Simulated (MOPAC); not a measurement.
# [NO2]− (nitrite): MNDO

What is the adiabatic ionisation energy of [NO2]− (nitrite) at MNDO? 

The calculation is run with MOPAC 23.2.5.

5 further runs of the same task are left out: 5 set aside as unsound or not needed.

### 1 The structure to begin with

[NO2]− has 3 atoms, charge -1, and is taken as a singlet. SMILES: `O=N[O-]`. All atoms were displaced at random from a relaxed shape. The run starts from this shape.

Bond lengths: O1–N2 1.289 Å, N2–O3 1.266 Å. Angles: O1–N2–O3 116.4°.

### 2 A structure relaxation at MNDO

mol.mop

```
MNDO CHARGE=-1 GNORM=0.05 MULLIK EF DISP CYCLES=300 BONDS AUX(PRECISION=9) THREADS=1
nitrite, MNDO

O      0.318772     1.016384     0.303059
N      0.331644    -0.263700     0.154530
O     -0.657624    -0.769940    -0.452499
```

Launch:

```sh
$ mopac mol.mop
```

mol.out, cut to the lines that bear on the results:

```text
MOPAC v23.2.5
MNDO CALCULATION RESULTS
[...]
 *  GNORM      - EXIT WHEN GRADIENT NORM DROPS BELOW 0.050
[...]
           Empirical Formula: N O2  =     3 atoms
      MOLECULAR POINT GROUP   :   C2v
[...]
 CYCLE:     1 TIME:   0.000 TIME LEFT:  2.00D  GRAD.:   278.196 HEAT: -52.44523
[...]
 CYCLE:     9 TIME:   0.000 TIME LEFT:  2.00D  GRAD.:     0.024 HEAT: -63.54486
[...]
     SCF FIELD WAS ACHIEVED
[...]
                              SUM =        -63.54486 KCAL/MOL = FINAL HEAT OF FORMATION
          TOTAL ENERGY            =       -851.12437 EV
          ELECTRONIC ENERGY       =      -1659.04738 EV
          CORE-CORE REPULSION     =        807.92301 EV
          COSMO AREA              =         64.02 SQUARE ANGSTROMS
          COSMO VOLUME            =         45.05 CUBIC ANGSTROMS
          GRADIENT NORM           =          0.02359          =       0.01362 PER ATOM
          IONIZATION POTENTIAL    =          3.063412 EV
          HOMO LUMO ENERGIES (EV) =         -3.063  8.182
          NO. OF FILLED LEVELS    =          9
          MOLECULAR WEIGHT        =         46.0055         POINT GROUP:  C2v
[...]
                             CARTESIAN COORDINATES
   1    O        0.303580564     0.962653164     0.288150093
   2    N        0.317645890    -0.244138444     0.149189640
   3    O       -0.629335152    -0.734512045    -0.432593355
           Empirical Formula: N O2  =     3 atoms
      MOLECULAR POINT GROUP   :   C2v
[...]
              NET ATOMIC CHARGES AND DIPOLE CONTRIBUTIONS
  ATOM NO.   TYPE          CHARGE      No. of ELECS.   s-Pop       p-Pop
    1          O          -0.578513        6.5785     1.91769     4.66082
    2          N           0.156949        4.8431     1.75445     3.08860
    3          O          -0.578436        6.5784     1.91767     4.66076
 DIPOLE           X         Y         Z       TOTAL
 POINT-CHG.     1.065    -0.794     0.491     1.416
 HYBRID        -0.495     0.369    -0.228     0.658
 SUM            0.570    -0.425     0.263     0.758
[...]
 * JOB ENDED NORMALLY *
[...]
```

Wall time 0.04 s (1 thread of Arm Neoverse V1, shared host).

The path in brief:

| step | energy from the first frame kept (eV) | largest force (eV/Å) |
| --- | --- | --- |
| 0 | 0.0000 | 7.6499 |
| 1 | -0.3863 | 4.1623 |
| 2 | -0.4277 | 3.7269 |
| 3 | -0.4693 | 1.4251 |
| 4 | -0.4732 | 1.2739 |
| 5 | -0.4813 | 0.0480 |
| 6 | -0.4813 | 0.0098 |
| 7 | -0.4813 | 0.0027 |
| 8 | -0.4813 | 0.0008 |

After the run. Bond lengths: O1–N2 1.215 Å, N2–O3 1.215 Å. Angles: O1–N2–O3 116.5°.

### 3 Doublet neutral NO2: a geometry optimisation at MNDO

job.mop

```
MNDO GNORM=0.05 CYCLES=300 DOUBLET UHF DISP AUX(PRECISION=9) THREADS=1
NO2 charge 0

O 0.303581 1 0.962653 1 0.288150 1
N 0.317646 1 -0.244138 1 0.149190 1
O -0.629335 1 -0.734512 1 -0.432593 1
```

Launch:

```sh
$ mopac job.mop
```

job.out, cut to the lines that bear on the results:

```text
MOPAC v23.2.5
MNDO CALCULATION RESULTS
[...]
 *  GNORM      - EXIT WHEN GRADIENT NORM DROPS BELOW 0.050
[...]
           Empirical Formula: N O2  =     3 atoms
      MOLECULAR POINT GROUP   :   C2v
[...]
 CYCLE:     1 TIME:   0.000 TIME LEFT:  2.00D  GRAD.:   191.894 HEAT:  4.074164
[...]
 CYCLE:    13 TIME:   0.000 TIME LEFT:  2.00D  GRAD.:     0.029 HEAT: -6.100054
[...]
     SCF FIELD WAS ACHIEVED
[...]
                              SUM =         -6.10006 KCAL/MOL = FINAL HEAT OF FORMATION
          TOTAL ENERGY            =       -848.63333 EV
          ELECTRONIC ENERGY       =      -1664.06193 EV
          CORE-CORE REPULSION     =        815.42861 EV
          COSMO AREA              =         63.52 SQUARE ANGSTROMS
          COSMO VOLUME            =         44.29 CUBIC ANGSTROMS
          GRADIENT NORM           =          0.02939          =       0.01697 PER ATOM
          IONIZATION POTENTIAL    =         11.971067 EV
          ALPHA SOMO LUMO (EV)    =        -11.971 -0.652
          BETA  SOMO LUMO (EV)    =        -12.479 -1.668
          NO. OF ALPHA ELECTRONS  =          9
          NO. OF BETA  ELECTRONS  =          8
          MOLECULAR WEIGHT        =         46.0055         POINT GROUP:  C2v
[...]
                             CARTESIAN COORDINATES
   1    O        0.364873434     0.968171891     0.322617640
   2    N        0.229244134    -0.178215593     0.108459670
   3    O       -0.607913725    -0.801711566    -0.428951075
           Empirical Formula: N O2  =     3 atoms
      MOLECULAR POINT GROUP   :   C2v
[...]
              NET ATOMIC CHARGES AND DIPOLE CONTRIBUTIONS
  ATOM NO.   TYPE          CHARGE      No. of ELECS.   s-Pop       p-Pop
    1          O          -0.186251        6.1863     1.91733     4.26892
    2          N           0.372414        4.6276     1.60344     3.02414
    3          O          -0.186163        6.1862     1.91732     4.26884
 DIPOLE           X         Y         Z       TOTAL
 POINT-CHG.     0.627    -0.468     0.289     0.834
 HYBRID        -0.234     0.174    -0.108     0.310
 SUM            0.394    -0.294     0.181     0.524
[...]
                    (S**2)  =    0.760230
[...]
 * JOB ENDED NORMALLY *
[...]
```

Run time: 0.04 s. Hardware: 1 thread of Arm Neoverse V1, shared host.

Steps, from the record of the run:

| step | energy from the first frame kept (eV) | largest force (eV/Å) |
| --- | --- | --- |
| 0 | 0.0000 | 6.4807 |
| 1 | -0.0464 | 8.8608 |
| 2 | -0.3708 | 4.8460 |
| 3 | -0.4076 | 2.4892 |
| 4 | -0.4381 | 0.3177 |
| 5 | -0.4404 | 0.1388 |
| 6 | -0.4411 | 0.0477 |
| 7 | -0.4412 | 0.0268 |
| 8 | -0.4412 | 0.0455 |
| 9 | -0.4412 | 0.0062 |
| 10 | -0.4412 | 0.0037 |
| 11 | -0.4412 | 0.0136 |
| 12 | -0.4412 | 0.0009 |

After the run. Bond lengths: O1–N2 1.174 Å, N2–O3 1.174 Å. Angles: O1–N2–O3 133.2°.

### 4 Outcome

Level: MNDO.

| quantity | value |
| --- | --- |
| run 1, MNDO: total energy at the end | -31.27824 Eh |
| run 1, MNDO: HOMO energy | -3.06 eV |
| run 1, MNDO: LUMO energy | 8.18 eV |
| run 1, MNDO: HOMO–LUMO gap | 11.25 eV |
| run 1, MNDO: heat of formation | -63.5 kcal/mol |
| doublet neutral NO2: total energy at the end | -31.18670 Eh |
| doublet neutral NO2: dipole moment | 0.52 D |
| doublet neutral NO2: HOMO energy (over α and β) | -11.97 eV |
| doublet neutral NO2: LUMO energy (over α and β) | -1.67 eV |
| doublet neutral NO2: heat of formation | -6.1 kcal/mol |
| doublet neutral NO2: ⟨S²⟩ | 0.760 |
| adiabatic ionisation energy (to the doublet neutral, no zero-point term) | 2.491 eV |

What this shows: The adiabatic ionisation energy (to the doublet neutral, no zero-point term) is 2.49 eV (240 kJ/mol). The optimisation (run 1, MNDO) took 8 steps and changed the energy by -0.481 eV. Mulliken charges (run 1, MNDO) run from -0.59 on O1 to +0.18 on N2. The optimisation (doublet neutral NO2) took 12 steps and changed the energy by -0.441 eV.
